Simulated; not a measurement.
We consider tetradymite Bi2Se3, described by r²SCAN+rVV10 (plane waves, PAW).

Rigid layers of the crystal as relaxed at this level are moved apart or together:

```tsv
run	layer repeat (Å)	energy against free layers (meV/Å²)	gap on the mesh (eV)
1	9.2467	-12.60	0.298
2	9.3967	-15.75	0.365
3	9.5467	-17.49	0.454
4	9.7467	-18.27	0.589
5	10.047	-17.39	0.792
6	10.547	-13.74	1.018
7	11.547	-7.06	1.118
8	13.547	-2.19	1.178
```

The lowest energy of these points lies at a layer repeat of 9.75 Å.

Spin–orbit coupling is not included.
